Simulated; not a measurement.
# One shape, several levels: quartet [OF2]+

Aim: a comparison of 3 runs (UHF/STO-3G, UB2PLYP/cc-pVTZ, UPBE-QIDH/cc-pVTZ) of quartet [OF2]+. 

Program for the calculation: unnamed code.

4 further runs of the same task are left out: 4 that didn't finish.

### 1 The structure to begin with

[OF2]+: 3 atoms, total charge +1, spin state quartet. As SMILES of the parent species, `F[O+]F`. The shape is that of a PBE0-D4/def2-TZVP optimisation. That shape belongs to the parent species and isn't relaxed for this state.

Bond lengths: F1–O2 1.297 Å, O2–F3 1.297 Å. Angles: F1–O2–F3 108.0°.

### 2 A single-point energy at UHF/STO-3G (run 1)

run.yaml reads:

```yaml
crystal:
  periodic: [false, false, false]
  atoms:
    - {symbol: F, position_ang: [0.920200, -0.309010, 0.473410]}
    - {symbol: O, position_ang: [0.000640, 0.505210, 0.055670]}
    - {symbol: F, position_ang: [-0.920840, -0.196190, -0.529090]}
basis:
  gaussian:
    orbitals: STO-3G
accuracy: high
hamiltonian:
  xc: hf
magnetization:
  spin_polarized: true
  initial_magnetization: 3
output: {orbitals: {seedname: orbitals}}
total_charge: 1
```

The run is started by

```sh
dft run run.yaml --threads 1 --pin off --max-ram 3480MiB --events-out events.jsonl --progress --plain --runs-dir runs
```

The log of the run:

```text
Warning: RAYON_NUM_THREADS=1 ignored (pool sized by the plan → 1); use --threads N
Functional definition: HF
  name "HF"
  exchange = exact_x
  correlation = 0
250 factors; integrals over basis functions are off by at most 5.4e-8 eV
mean field evaluation 1: about -7321.7599 eV, gradient 1.2e1 eV
mean field evaluation 2: about -7322.1610 eV, gradient 1.3e1 eV
mean field evaluation 4: about -7323.6957 eV, gradient 3.4e0 eV
mean field evaluation 8: about -7323.9885 eV, gradient 1.1e-1 eV
mean field evaluation 16: about -7326.2828 eV, gradient 5.4e-4 eV
mean field evaluation 32: about -7326.2581 eV, gradient 3.0e-1 eV
mean field evaluation 64: about -7325.8593 eV, gradient 8.7e-1 eV
mean field evaluation 96: about -7323.9843 eV, gradient 1.2e-2 eV
mean field -7326.27057925 eV, -269.2354778628 hartree, gradient 3.7e-8 eV, S^2 3.759253; 4 other end points of the search recorded, 0 dependent functions left out
reference -7326.27057925 eV, -269.2354778628 hartree; 14, 11 occupied and 1, 4 virtual orbitals, 250 factors
Total energy: -7326.27057925 eV, -269.2354778628 hartree
```

It took 0.18 s on 1 thread of Arm Neoverse V1, shared host.

### 3 A single-point energy at UB2PLYP/cc-pVTZ (run 2)

in.yaml reads:

```yaml
crystal:
  periodic: [false, false, false]
  atoms:
    - {symbol: F, position_ang: [0.920200, -0.309010, 0.473410]}
    - {symbol: O, position_ang: [0.000640, 0.505210, 0.055670]}
    - {symbol: F, position_ang: [-0.920840, -0.196190, -0.529090]}
basis:
  gaussian:
    orbitals: cc-pVTZ
output: {orbitals: {seedname: orbitals}}
magnetization:
  spin_polarized: true
  initial_magnetization: 3
total_charge: 1
hamiltonian:
  xc: {name: B2PLYP}
correlation:
  frozen_orbitals: {F: 1, O: 1}
accuracy: high
```

The run is started by

```sh
dft run in.yaml --threads 1 --pin off --max-ram 3480MiB --events-out events.jsonl --progress --plain --runs-dir runs
```

The log of the run, shortened:

```text
Warning: RAYON_NUM_THREADS=1 ignored (pool sized by the plan → 1); use --threads N
Functional definition: B2PLYP
  name "B2PLYP"
[...]
1483 factors; integrals over basis functions are off by at most 2.4e-9 eV
[...]
mean field -7446.58371239 eV, -273.6569039546 hartree, gradient 3.4e-8 eV, S^2 3.765444; 2 other end points of the search recorded, 0 dependent functions left out
3 core orbitals not correlated: weight in the atoms' cores, before any rotation towards them, 1.000 or more for the frozen orbitals, at most 0.000 for the correlated occupied ones
reference -7446.58372363 eV, -273.6569043675 hartree; 11, 8 occupied and 76, 79 virtual orbitals, 1483 factors
second order -21.59739188 eV of doubles, -0.00000000 eV of singles
Total energy: -7452.41501943 eV, -273.8712005359 hartree
```

It took 9.9 s on 1 thread of Arm Neoverse V1, shared host; peak memory 0.25 GiB.

### 4 A single-point energy at UPBE-QIDH/cc-pVTZ (run 3)

molecule.yaml reads:

```yaml
crystal:
  periodic: [false, false, false]
  atoms:
    - {symbol: F, position_ang: [0.920200, -0.309010, 0.473410]}
    - {symbol: O, position_ang: [0.000640, 0.505210, 0.055670]}
    - {symbol: F, position_ang: [-0.920840, -0.196190, -0.529090]}
basis:
  gaussian: {orbitals: cc-pVTZ}
total_charge: 1
magnetization: {spin_polarized: true, initial_magnetization: 3}
hamiltonian: {xc: {name: PBE-QIDH}}
correlation: {frozen_orbitals: {F: 1, O: 1}}
accuracy: high
output: {orbitals: {seedname: orbitals}}
```

The run is started by

```sh
dft run molecule.yaml --threads 1 --pin off --max-ram 3480MiB --events-out events.jsonl --progress --plain --runs-dir runs
```

The log of the run, shortened:

```text
Warning: RAYON_NUM_THREADS=1 ignored (pool sized by the plan → 1); use --threads N
Functional definition: PBE-QIDH
  name "PBE-QIDH"
[...]
1483 factors; integrals over basis functions are off by at most 2.4e-9 eV
[...]
mean field -7441.52820771 eV, -273.4711175843 hartree, gradient 2.8e-8 eV, S^2 3.767224; 2 other end points of the search recorded, 0 dependent functions left out
3 core orbitals not correlated: weight in the atoms' cores, before any rotation towards them, 1.000 or more for the frozen orbitals, at most 0.000 for the correlated occupied ones
reference -7441.52820803 eV, -273.4711175959 hartree; 11, 8 occupied and 76, 79 virtual orbitals, 1483 factors
second order -19.72690309 eV of doubles, -0.00000000 eV of singles
Total energy: -7448.10384239 eV, -273.7127677017 hartree
```

Run time: 10 s. Hardware: 1 thread of Arm Neoverse V1, shared host; peak memory 0.25 GiB.

### 5 The series

```csv
run,level,frozen core orbitals,energy (Eh),HOMO energy (eV),LUMO energy (eV),⟨S²⟩,wall time
1,UHF/STO-3G,–,-269.235478,-19.65,-6.07,3.759,0.18 s
2,UB2PLYP/cc-pVTZ,3,-273.871201,-18.17,-15.21,3.765,9.9 s
3,UPBE-QIDH/cc-pVTZ,3,-273.712768,-19.82,-13.57,3.767,10 s
```

### 6 Results

```
                                                       quantity          value
                                            run 3: total energy  -273.71277 Eh
run 3: HOMO energy (SCF part's orbitals) (highest over α and β)      -19.82 eV
 run 3: LUMO energy (SCF part's orbitals) (lowest over α and β)      -13.57 eV
                                                    run 3: ⟨S²⟩          3.767
```

Totals of different functionals can't be ranked against each other. In run 1 the basis is minimal, so the values are rough. All runs together took 20 s, the longest 10 s.
